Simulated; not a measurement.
Input (wB97X-V/def2-TZVP):

Input:
```yaml
crystal:
  periodic: [false, false, false]
  atoms:
    - {symbol: C, position_ang: [0.01324194, 0.81758858, -0.01276392]}
    - {symbol: C, position_ang: [1.51567282, 0.64569034, -0.01856739]}
    - {symbol: Cl, position_ang: [-0.83444090, -0.78203684, 0.01684244]}
    - {symbol: H, position_ang: [-0.33330320, 1.35547911, 0.86643399]}
    - {symbol: H, position_ang: [-0.34328722, 1.32799722, -0.90426753]}
    - {symbol: H, position_ang: [1.99427262, 1.62844639, -0.03651866]}
    - {symbol: H, position_ang: [1.85214717, 0.11523649, 0.87210240]}
    - {symbol: H, position_ang: [1.84217733, 0.08779363, -0.89608378]}
basis:
  gaussian:
    orbitals: def2-TZVP
hamiltonian:
  xc: {name: wB97X-V}
relax: {f_tol: 0.003, max_steps: 100}
```

Output:

```
WARN dft: RAYON_NUM_THREADS=4 ignored (pool sized by the plan → 4); use --threads N
Functional definition: wB97X-V
integrals: 0.06 GiB planned
843 factors; their error is unknown
integrals: 0.10 GiB planned
242 factors; integrals over basis functions are off by at most 3.7e-6 eV
mean field: 0.60 GiB planned
mean field evaluation 1: about -14675.1372 eV, gradient 3.0e1 eV
mean field evaluation 2: about -14676.2369 eV, gradient 2.0e1 eV
mean field evaluation 4: about -14677.1709 eV, gradient 1.0e0 eV
mean field evaluation 8: about -14677.1887 eV, gradient 4.0e-1 eV
mean field evaluation 16: about -14677.1890 eV, gradient 9.0e-6 eV
mean field -14677.18895283 eV, -539.3767454606 hartree, gradient 9.1e-6 eV, S^2 0.000000; 0 other end points of the search recorded, 0 dependent functions left out
the calculation of the forces begins
reference -14677.18895119 eV, -539.3767454003 hartree; 17, 17 occupied and 112, 112 virtual orbitals, 843 factors
relax step   1: F+E_penalty+E_count = -14677.18895283 eV  Δ(F+E_penalty+E_count) = +0.000e0 eV  max|allowed force component| = 3.800e-1 eV/Å  Δτ_max = 0.0000 Å  (30 SCF iters, accepted)
these checks for a lower state are left out or cut short: starts, cluster_reference, orbital_swaps, neighbouring_geometries, increment
integrals: 0.06 GiB planned
843 factors; their error is unknown
integrals: 0.10 GiB planned
242 factors; integrals over basis functions are off by at most 3.7e-6 eV
mean field: 0.60 GiB planned
mean field -14677.19232995 eV, -539.3768695674 hartree, gradient 1.1e-5 eV, S^2 0.000000; 0 other end points of the search recorded, 0 dependent functions left out
the calculation of the forces begins
reference -14677.19232831 eV, -539.3768695071 hartree; 17, 17 occupied and 112, 112 virtual orbitals, 843 factors
relax step   2: F+E_penalty+E_count = -14677.19232995 eV  Δ(F+E_penalty+E_count) = -3.377e-3 eV  max|allowed force component| = 2.686e-1 eV/Å  Δτ_max = 0.0132 Å  (35 SCF iters, accepted)
these checks for a lower state are left out or cut short: starts, cluster_reference, orbital_swaps, neighbouring_geometries, increment
integrals: 0.06 GiB planned
843 factors; their error is unknown
integrals: 0.10 GiB planned
242 factors; integrals over basis functions are off by at most 3.7e-6 eV
mean field: 0.60 GiB planned
mean field evaluation 32: about -14677.1939 eV, gradient 1.1e-5 eV
mean field -14677.19387986 eV, -539.3769265254 hartree, gradient 1.0e-5 eV, S^2 0.000000; 0 other end points of the search recorded, 0 dependent functions left out
the calculation of the forces begins
reference -14677.19387822 eV, -539.3769264651 hartree; 17, 17 occupied and 112, 112 virtual orbitals, 843 factors
relax step   3: F+E_penalty+E_count = -14677.19387986 eV  Δ(F+E_penalty+E_count) = -1.550e-3 eV  max|allowed force component| = 4.544e-2 eV/Å  Δτ_max = 0.0060 Å  (34 SCF iters, accepted)
these checks for a lower state are left out or cut short: starts, cluster_reference, orbital_swaps, neighbouring_geometries, increment
integrals: 0.06 GiB planned
843 factors; their error is unknown
integrals: 0.10 GiB planned
242 factors; integrals over basis functions are off by at most 3.7e-6 eV
mean field: 0.60 GiB planned
mean field -14677.19397744 eV, -539.3769301117 hartree, gradient 1.0e-5 eV, S^2 0.000000; 0 other end points of the search recorded, 0 dependent functions left out
the calculation of the forces begins
reference -14677.19397580 eV, -539.3769300514 hartree; 17, 17 occupied and 112, 112 virtual orbitals, 843 factors
relax step   4: F+E_penalty+E_count = -14677.19397744 eV  Δ(F+E_penalty+E_count) = -9.759e-5 eV  max|allowed force component| = 6.410e-3 eV/Å  Δτ_max = 0.0016 Å  (35 SCF iters, accepted)
these checks for a lower state are left out or cut short: starts, cluster_reference, orbital_swaps, neighbouring_geometries, increment
integrals: 0.06 GiB planned
843 factors; their error is unknown
integrals: 0.10 GiB planned
242 factors; integrals over basis functions are off by at most 3.7e-6 eV
mean field: 0.60 GiB planned
mean field -14677.19398134 eV, -539.3769302550 hartree, gradient 1.0e-5 eV, S^2 0.000000; 0 other end points of the search recorded, 0 dependent functions left out
the calculation of the forces begins
reference -14677.19397970 eV, -539.3769301947 hartree; 17, 17 occupied and 112, 112 virtual orbitals, 843 factors
relax step   5: F+E_penalty+E_count = -14677.19398134 eV  Δ(F+E_penalty+E_count) = -3.899e-6 eV  max|allowed force component| = 2.301e-3 eV/Å  Δτ_max = 0.0009 Å  (35 SCF iters, accepted)
integrals: 0.06 GiB planned
843 factors; their error is unknown
integrals: 0.10 GiB planned
242 factors; integrals over basis functions are off by at most 3.7e-6 eV
mean field: 0.60 GiB planned
mean field evaluation 64: about -14677.1882 eV, gradient 5.4e-2 eV
mean field -14677.19398134 eV, -539.3769302550 hartree, gradient 1.0e-5 eV, S^2 0.000000; 1 other end points of the search recorded, 0 dependent functions left out
the calculation of the forces begins
reference -14677.19397970 eV, -539.3769301947 hartree; 17, 17 occupied and 112, 112 virtual orbitals, 843 factors
Total energy: -14677.19397970 eV, -539.3769301947 hartree
Atom 0 at     0.008387     0.812718    -0.012661 Å, force     0.002301     0.000371    -0.000019 eV/Å
Atom 1 at     1.514515     0.644824    -0.018547 Å, force     0.000151     0.001288    -0.000021 eV/Å
Atom 2 at    -0.819779    -0.772732     0.016615 Å, force     0.000467     0.000618    -0.000012 eV/Å
Atom 3 at    -0.334768     1.356890     0.867680 Å, force     0.000677    -0.000864    -0.002044 eV/Å
Atom 4 at    -0.344767     1.329369    -0.905541 Å, force     0.000700    -0.000801     0.002062 eV/Å
Atom 5 at     1.993729     1.629032    -0.036525 Å, force    -0.001472    -0.000698     0.000019 eV/Å
Atom 6 at     1.849578     0.111799     0.874117 Å, force    -0.001413     0.000041    -0.000135 eV/Å
Atom 7 at     1.839586     0.084295    -0.897962 Å, force    -0.001411     0.000045     0.000150 eV/Å
Dipole moment:     0.233156     0.367036    -0.007011 e Å
```
